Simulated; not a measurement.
Compare A (`CC1(F)CC1`) with its isomer B (`FCC1CC1`).

Computed with an electronic-structure code on PBE0-D4/def2-TZVP structures; ΔE is electronic, products minus reactants. CBS: MP2 limit from def2 TZ/QZ plus the TZ coupled-cluster correction, frozen cores. Functionals use def2-TZVPP. One conformer a species, not always the lowest.

A:

Z-matrix (Å, degrees):
```
C
C 1 1.492
H 1 1.092 2 110.5
H 1 1.092 2 110.5 3 120.3
H 1 1.091 2 110.3 3 -119.9
F 2 1.376 1 111.4 3 -60.1
C 2 1.485 1 122.8 3 157.2
C 2 1.485 1 122.8 3 82.5
H 7 1.082 2 116.7 1 140.7
H 7 1.083 2 118.4 1 -3.8
H 8 1.083 2 118.4 1 3.8
H 8 1.082 2 116.7 1 -140.7
```

B:

```xyz
12

F     1.1566   -0.1206    2.1260
C     0.8474    0.6093    0.9876
C    -0.4036    0.1071    0.3567
C    -0.3449   -1.0989   -0.5275
C    -0.5600    0.2539   -1.1279
H     0.7529    1.6566    1.2918
H     1.6916    0.5166    0.2955
H    -1.2989    0.2323    0.9564
H     0.6213   -1.5690   -0.6662
H    -1.1793   -1.7876   -0.5013
H     0.2587    0.7002   -1.6803
H    -1.5418    0.5000   -1.5109
```

(1) Which is lower in electronic energy at CCSD(T)/CBS, and by how much? (An estimate is asked.)

(2) Give E(B) − E(A) in kcal/mol with HF/def2-TZVPP, r2SCAN-D4, BLYP-D4, PBE-D4, CCSD(T)/def2-SVP, PBE0-D4, MP2/def2-TZVPP. (Best estimate.)

(3) Does the order hold for the free energy at 298.15 K (harmonic terms from PBE0-D4)? (An estimate is asked.)

Largest T1 diagnostic: 0.010.

## Answers

(1) The calculation gave: A, by 2.0 kcal/mol.

(2) Computed: HF/def2-TZVPP 1.5, r2SCAN-D4 3.0, BLYP-D4 2.4, PBE-D4 2.6, CCSD(T)/def2-SVP 3.2, PBE0-D4 2.4, MP2/def2-TZVPP 1.6. None reverses the order clearly.

(3) Computed: Yes: G(B) − G(A) = +2.7 kcal/mol, for one conformer each.

At CCSD(T), def2-SVP lies +1.2 kcal/mol from the extrapolated value and def2-TZVPP −0.0 kcal/mol. Leaving LDA and LC-ωPBE aside and taking each functional with its dispersion term where it has one, the values, not all of them listed here, spread over 1.2 kcal/mol, from B2PLYP to B97M-V. LDA lies +1.2 kcal/mol from PBE without D4.

Wall times of runs on species here (12 atoms): BLYP-D4/def2-TZVPP single point (2 runs), 0.75 to 1.9 s each; PBE-D4/def2-TZVPP single point (2 runs), 0.95 to 2.5 s each; r2SCAN-D4/def2-TZVPP single point (2 runs), 1.4 to 4.6 s each; CCSD(T)/def2-SVP single point (2 runs), 1.6 to 5.5 s each; PBE0-D4/def2-TZVP relaxation (2 runs), 4.9 to 20 s each; CCSD(T)/def2-TZVPP single point (2 runs), 46 s to 2.9 min each. They ran on 4 threads of AMD EPYC 9R45 or Arm Neoverse V1 (where recorded). Some hosts were shared, and the program was a development build.
